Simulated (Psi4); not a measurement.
# UB2PLYP/def2-TZVP (density fitting for correlation, ints tolerance 1e-06, sweep point 3) run of PH (SMILES [PH])

What is the vertical electron affinity of PH at UB2PLYP/def2-TZVP (density fitting for correlation, ints tolerance 1e-06, sweep point 3)? 

Program for the calculation: Psi4 1.11.

4 further runs of the same task are left out: 4 set aside as unsound or not needed.

## Step 1: The system as given

PH: 2 atoms, total charge 0, spin state triplet. SMILES: `[PH]`. The shape is that of a PBE0-D4/def2-TZVP optimisation.

Bond lengths: P1–H2 1.428 Å.

## Step 2: The energy at UB2PLYP/def2-TZVP (density fitting for correlation, ints tolerance 1e-06, sweep point 3)

Contents of input.inp:

```
memory 1600 MB

molecule molecule1 {
  0 3
  P      0.000000     0.000000    -0.014610
  H      0.000000     0.000000     1.413680
  symmetry c1
}

set basis def2-TZVP
set reference uks
set puream true
set scf_type direct
set dft_radial_points 99
set dft_spherical_points 590
set num_frozen_docc 5
set ints_tolerance 1e-06
set maxiter 100

energy_value, wavefunction = energy("b2plyp", return_wfn=True)
```

The run is started by

```bash
$ psi4 -n 1 input.inp input.out
```

input.out:

```text
[...]
  Running in c1 symmetry.
[...]
  Nuclear repulsion =    5.557455530774563
[...]
  Multiplicity = 3
[...]
  Nalpha       = 9
  Nbeta        = 7
[...]
    Number of basis functions: 43
[...]
   @DF-UKS iter   1:  -341.71012316288494   -4.57647e-01   5.84900e-03 DIIS/ADIIS
[...]
   @UKS iter  10:  -341.72381326323051   -1.54141e-08   5.29205e-07 DIIS
[...]
   @S^2 Observed:                2.011830372E+00
[...]
    Orbital Energies [Eh]
    ---------------------
    Alpha Occupied:
       1A    -78.293217     2A     -6.960643     3A     -5.016873
       4A     -5.016873     5A     -5.005648     6A     -0.715994
       7A     -0.401774     8A     -0.307467     9A     -0.307467
    Alpha Virtual:
      10A      0.074688    11A      0.208955    12A      0.272689
      13A      0.272689    14A      0.304181    15A      0.310949
      16A      0.310949    17A      0.314697    18A      0.314697
      19A      0.491954    20A      0.623704    21A      1.290352
      22A      1.290352    23A      1.293013    24A      1.299674
      25A      1.299674    26A      1.308048    27A      1.308048
[...]
  @UKS Final Energy:  -341.72381326323051
   => Energetics <=
    Nuclear Repulsion Energy =              5.5574555307745630
    One-Electron Energy =                -483.3116733897586528
    Two-Electron Energy =                 147.2618499433099259
    DFT Exchange-Correlation Energy =     -11.2314453475563738
    Empirical Dispersion Energy =           0.0000000000000000
    VV10 Nonlocal Energy =                  0.0000000000000000
    Total Energy =                       -341.7238132632305110
[...]
 Multipole Moments:
 ------------------------------------------------------------------------------------
     Multipole            Electronic (a.u.)      Nuclear  (a.u.)        Total (a.u.)
 ------------------------------------------------------------------------------------
 L = 1.  Multiply by 2.5417464519 to convert [e a0] to [Debye]
 Dipole X            :         -0.0000000            0.0000000           -0.0000000
 Dipole Y            :          0.0000000            0.0000000            0.0000000
 Dipole Z            :         -1.1514338            1.3381952            0.1867615
 Magnitude           :                                                    0.1867615
[...]
```

Run time: 7.8 s. Hardware: 1 thread of Intel Xeon at 2.70GHz, shared host; peak memory 0.34 GiB.

## Step 3: The doublet anion at the same level

Contents of calc.inp:

```
memory 1.6 GB

molecule {
  -1 2
  P      0.000000     0.000000    -0.014610
  H      0.000000     0.000000     1.413680
  units angstrom
  symmetry c1
}

set basis def2-TZVP
set reference uks
set puream true
set scf_type direct
set dft_radial_points 99
set dft_spherical_points 590
set num_frozen_docc 5
set ints_tolerance 1e-06
set maxiter 100

energy('b2plyp')
print_variables()
```

The run is started by

```bash
$ psi4 calc.inp calc.out -n 1
```

calc.out:

```text
[...]
  Running in c1 symmetry.
[...]
  Nuclear repulsion =    5.557455530774563
[...]
  Multiplicity = 2
[...]
  Nalpha       = 9
  Nbeta        = 8
[...]
    Number of basis functions: 43
[...]
   @DF-UKS iter   1:  -341.64840985106332   -3.95934e-01   9.48528e-03 ADIIS/DIIS
[...]
   @UKS iter  12:  -341.73397562500509   -5.61636e-09   2.50063e-07 DIIS
[...]
   @S^2 Observed:                7.575298026E-01
[...]
    Orbital Energies [Eh]
    ---------------------
    Alpha Occupied:
       1A    -77.975613     2A     -6.643839     3A     -4.702351
       4A     -4.692869     5A     -4.689136     6A     -0.403669
       7A     -0.120484     8A     -0.022398     9A      0.020536
    Alpha Virtual:
      10A      0.302802    11A      0.437422    12A      0.504859
      13A      0.530510    14A      0.554373    15A      0.584301
      16A      0.609253    17A      0.611815    18A      0.612365
      19A      0.745983    20A      0.887743    21A      1.565896
      22A      1.574876    23A      1.588932    24A      1.594945
      25A      1.611019    26A      1.615026    27A      1.619056
[...]
  @UKS Final Energy:  -341.73397562500509
   => Energetics <=
    Nuclear Repulsion Energy =              5.5574555307745630
    One-Electron Energy =                -488.1525243489191439
    Two-Electron Energy =                 152.1987469097919927
    DFT Exchange-Correlation Energy =     -11.3376537166525679
    Empirical Dispersion Energy =           0.0000000000000000
    VV10 Nonlocal Energy =                  0.0000000000000000
    Total Energy =                       -341.7339756250050868
[...]
 Multipole Moments:
 ------------------------------------------------------------------------------------
     Multipole            Electronic (a.u.)      Nuclear  (a.u.)        Total (a.u.)
 ------------------------------------------------------------------------------------
 L = 1.  Multiply by 2.5417464519 to convert [e a0] to [Debye]
 Dipole X            :         -0.0000000            0.0000000           -0.0000000
 Dipole Y            :         -0.0000000            0.0000000           -0.0000000
 Dipole Z            :         -1.2699564            1.3381952            0.0682388
 Magnitude           :                                                    0.0682388
[...]
```

Wall time 6.9 s (1 thread of Intel Xeon at 2.70GHz, shared host); peak memory 0.34 GiB.

## Step 4: Outcome

Level: UB2PLYP/def2-TZVP (density fitting for correlation, ints tolerance 1e-06, sweep point 3), 5 core orbitals frozen.

```
                                                               quantity          value
                                               triplet PH: total energy  -341.75845 Eh
   triplet PH: HOMO energy (SCF part's orbitals) (highest over α and β)       -8.37 eV
    triplet PH: LUMO energy (SCF part's orbitals) (lowest over α and β)       -1.47 eV
                                                       triplet PH: ⟨S²⟩          2.012
                                            doublet anion: total energy  -341.77916 Eh
doublet anion: HOMO energy (SCF part's orbitals) (highest over α and β)        0.88 eV
 doublet anion: LUMO energy (SCF part's orbitals) (lowest over α and β)        5.41 eV
                                                    doublet anion: ⟨S²⟩          0.758
                      vertical electron affinity (to the doublet anion)       0.564 eV
```

At fixed nuclei the extra electron is bound by 0.56 eV (13.0 kcal/mol). The basis has no diffuse functions, so the error can be as large as this value. The HOMO (doublet anion) lies at positive energy, 0.88 eV; only total energies tell whether the electron is bound.
